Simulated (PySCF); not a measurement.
PySCF input (CCSD(T)/cc-pVDZ):

```python
from pyscf import gto, scf, mp, cc as ccmod

mol = gto.M(
    atom='''
    Cl   -0.00000000   -0.00000000   -0.95498874
    Cl    0.00000000    0.00000000    0.95498874
    ''',
    basis='cc-pvdz',
    charge=1,
    spin=1,
    symmetry='D2h',
    verbose=4,
)

mf = scf.UHF(mol)
mf.conv_tol = 1e-10
mf.max_cycle = 100
mf.kernel()
mp2 = mp.MP2(mf, frozen=10).run()
cc = ccmod.CCSD(mf, frozen=10)
cc.max_cycle = 100
cc.kernel()
et = cc.ccsd_t()
print(f'E(CCSD(T)) = {cc.e_tot + et:.9f}')
```

Output:

```
PySCF version 2.14.0

[INPUT] verbose = 4
[INPUT] num. atoms = 2
[INPUT] num. electrons = 33
[INPUT] charge = 1
[INPUT] spin (= nelec alpha-beta = 2S) = 1
[INPUT] symmetry D2h subgroup None
[INPUT] Mole.unit = angstrom
[INPUT] Symbol           X                Y                Z      unit          X                Y                Z       unit  Magmom
[INPUT]  1 Cl     0.000000000000   0.000000000000  -0.954988740000 AA    0.000000000000   0.000000000000  -1.804667170643 Bohr   0.0
[INPUT]  2 Cl     0.000000000000   0.000000000000   0.954988740000 AA    0.000000000000   0.000000000000   1.804667170643 Bohr   0.0

nuclear repulsion = 80.0701660398006
point group symmetry = Dooh, use subgroup D2h
symmetry origin: [0. 0. 0.]
symmetry axis x: [1. 0. 0.]
symmetry axis y: [0. 1. 0.]
symmetry axis z: [0. 0. 1.]
num. orbitals of irrep Ag = 9
num. orbitals of irrep B1g = 1
num. orbitals of irrep B2g = 4
num. orbitals of irrep B3g = 4
num. orbitals of irrep Au = 1
num. orbitals of irrep B1u = 9
num. orbitals of irrep B2u = 4
num. orbitals of irrep B3u = 4
number of shells = 10
number of NR pGTOs = 82
number of NR cGTOs = 36
basis = cc-pvdz
ecp = {}

******** <class 'pyscf.scf.uhf_symm.SymAdaptedUHF'> ********
method = SymAdaptedUHF
initial guess = minao
damping factor = 0
level_shift factor = 0
DIIS = <class 'pyscf.scf.diis.CDIIS'>
diis_start_cycle = 1
diis_space = 8
diis_damp = 0
SCF conv_tol = 1e-10
SCF conv_tol_grad = None
SCF max_cycles = 100
direct_scf = True
direct_scf_tol = 1e-13
number electrons alpha = 17  beta = 16
Freeze 0 electrons in irreps []
    33 free electrons in irreps Ag B1g B2g B3g Au B1u B2u B3u
Set gradient conv threshold to 1e-05
init E= -919.202429723941
alpha HOMO (B3g) = -0.345992459100211  LUMO (B1u) = -0.0765200657477274
beta  HOMO (B2g) = -0.345992459100211  LUMO (B3g) = -0.345992459100211

WARN: HOMO -0.345992459100211 >= LUMO -0.345992459100211

WARN: alpha-B2g HOMO -0.345992459100211 > system LUMO -0.345992459100211

WARN: alpha-B3g HOMO -0.345992459100211 > system LUMO -0.345992459100211

WARN: beta-B2g HOMO -0.345992459100211 > system LUMO -0.345992459100211

WARN: beta-B3g LUMO -0.345992459100211 < system HOMO -0.345992459100211

cycle= 1 E= -918.484877657976  delta_E= 0.718  |g|= 0.322  |ddm|= 1.09
alpha HOMO (B2g) = -0.817415886740985  LUMO (B1u) = -0.315918056079052
beta  HOMO (B2g) = -0.800549436894415  LUMO (B3g) = -0.455830061153706
  HOMO = -0.800549436894  LUMO = -0.455830061154  gap/eV = 9.38029
cycle= 2 E= -918.544627655529  delta_E= -0.0597  |g|= 0.104  |ddm|= 0.411
alpha HOMO (B2g) = -0.759287003223473  LUMO (B1u) = -0.243763302024299
beta  HOMO (B2g) = -0.743254319410156  LUMO (B3g) = -0.387043935978488
  HOMO = -0.74325431941  LUMO = -0.387043935978  gap/eV = 9.69298
cycle= 3 E= -918.550262036059  delta_E= -0.00563  |g|= 0.0197  |ddm|= 0.0834
alpha HOMO (B2g) = -0.756651615805476  LUMO (B1u) = -0.237200035220713
beta  HOMO (B2g) = -0.74097872540906  LUMO (B3g) = -0.377875548413714
  HOMO = -0.740978725409  LUMO = -0.377875548414  gap/eV = 9.88054
cycle= 4 E= -918.550646117513  delta_E= -0.000384  |g|= 0.00515  |ddm|= 0.0249
alpha HOMO (B2g) = -0.757946887661669  LUMO (B1u) = -0.238134275433549
beta  HOMO (B2g) = -0.742191290251307  LUMO (B3g) = -0.377522385072107
  HOMO = -0.742191290251  LUMO = -0.377522385072  gap/eV = 9.92315
cycle= 5 E= -918.550675233519  delta_E= -2.91e-05  |g|= 0.00114  |ddm|= 0.00782
alpha HOMO (B2g) = -0.757962078179515  LUMO (B1u) = -0.238105179115766
beta  HOMO (B2g) = -0.742035558135098  LUMO (B3g) = -0.377298851218975
  HOMO = -0.742035558135  LUMO = -0.377298851219  gap/eV = 9.92499
cycle= 6 E= -918.550676892756  delta_E= -1.66e-06  |g|= 0.000379  |ddm|= 0.00188
alpha HOMO (B2g) = -0.757989874334399  LUMO (B1u) = -0.238109649071427
beta  HOMO (B2g) = -0.74194054708101  LUMO (B3g) = -0.377278206600104
  HOMO = -0.741940547081  LUMO = -0.3772782066  gap/eV = 9.92297
cycle= 7 E= -918.550677118781  delta_E= -2.26e-07  |g|= 9.02e-05  |ddm|= 0.000738
alpha HOMO (B2g) = -0.758005858524151  LUMO (B1u) = -0.238114749434957
beta  HOMO (B2g) = -0.741930002736222  LUMO (B3g) = -0.377281541653115
  HOMO = -0.741930002736  LUMO = -0.377281541653  gap/eV = 9.92259
cycle= 8 E= -918.550677131647  delta_E= -1.29e-08  |g|= 1.53e-05  |ddm|= 0.000178
alpha HOMO (B2g) = -0.758006433488301  LUMO (B1u) = -0.238115213571312
beta  HOMO (B2g) = -0.741931431619243  LUMO (B3g) = -0.377281504407675
  HOMO = -0.741931431619  LUMO = -0.377281504408  gap/eV = 9.92263
cycle= 9 E= -918.550677131965  delta_E= -3.18e-10  |g|= 2.17e-06  |ddm|= 2.82e-05
alpha HOMO (B2g) = -0.758005824817578  LUMO (B1u) = -0.238115532494108
beta  HOMO (B2g) = -0.74193191351549  LUMO (B3g) = -0.377281579502444
  HOMO = -0.741931913515  LUMO = -0.377281579502  gap/eV = 9.92264
cycle= 10 E= -918.550677131971  delta_E= -5.68e-12  |g|= 4.39e-07  |ddm|= 4e-06
alpha HOMO (B2g) = -0.758005766275734  LUMO (B1u) = -0.238115627437503
beta  HOMO (B2g) = -0.741932048727347  LUMO (B3g) = -0.377281637728562
  HOMO = -0.741932048727  LUMO = -0.377281637729  gap/eV = 9.92264
Extra cycle  E= -918.550677131971  delta_E= -3.41e-13  |g|= 1.83e-07  |ddm|= 6.05e-07
converged SCF energy = -918.550677131971  <S^2> = 0.76416131  2S+1 = 2.0141115

******** <class 'pyscf.mp.ump2.UMP2'> ********
nocc = (np.int64(7), np.int64(6)), nmo = (26, 26)
frozen orbitals 10
E(UMP2) = -918.817621163442  E_corr = -0.266944031471366
E(SCS-UMP2) = -918.808359830745  E_corr = -0.25768269877438
E_corr(same-spin) = -0.0722886219129914
E_corr(oppo-spin) = -0.194655409558375

******** <class 'pyscf.cc.uccsd.UCCSD'> ********
CC2 = 0
CCSD nocc = (np.int64(7), np.int64(6)), nmo = (26, 26)
frozen orbitals 10
max_cycle = 100
direct = 0
conv_tol = 1e-07
conv_tol_normt = 1e-06
diis_space = 6
diis_start_cycle = 0
diis_start_energy_diff = 1e+09
Init t2, MP2 energy = -0.266944031959894
Init E_corr(UCCSD) = -0.266944031959918
cycle = 1  E_corr(UCCSD) = -0.282598493790519  dE = -0.0156544618  norm(t1,t2) = 0.0598089
cycle = 2  E_corr(UCCSD) = -0.289163022679246  dE = -0.00656452889  norm(t1,t2) = 0.0180032
cycle = 3  E_corr(UCCSD) = -0.290719430073006  dE = -0.00155640739  norm(t1,t2) = 0.00690754
cycle = 4  E_corr(UCCSD) = -0.291236184292649  dE = -0.00051675422  norm(t1,t2) = 0.00188087
cycle = 5  E_corr(UCCSD) = -0.291177844864565  dE = 5.83394281e-05  norm(t1,t2) = 0.000567953
cycle = 6  E_corr(UCCSD) = -0.29117988048655  dE = -2.03562198e-06  norm(t1,t2) = 0.000131859
cycle = 7  E_corr(UCCSD) = -0.291182105533199  dE = -2.22504665e-06  norm(t1,t2) = 3.67262e-05
cycle = 8  E_corr(UCCSD) = -0.291181762212553  dE = 3.43320646e-07  norm(t1,t2) = 1.13275e-05
cycle = 9  E_corr(UCCSD) = -0.291181755853196  dE = 6.35935682e-09  norm(t1,t2) = 3.80578e-06
cycle = 10  E_corr(UCCSD) = -0.291181711354923  dE = 4.44982724e-08  norm(t1,t2) = 1.00962e-06
cycle = 11  E_corr(UCCSD) = -0.291181704324752  dE = 7.0301715e-09  norm(t1,t2) = 2.74506e-07
UCCSD converged
E(UCCSD) = -918.8418588362957  E_corr = -0.291181704324752
UCCSD(T) correction = -0.00894264012123796
E(CCSD(T)) = -918.850801476
```
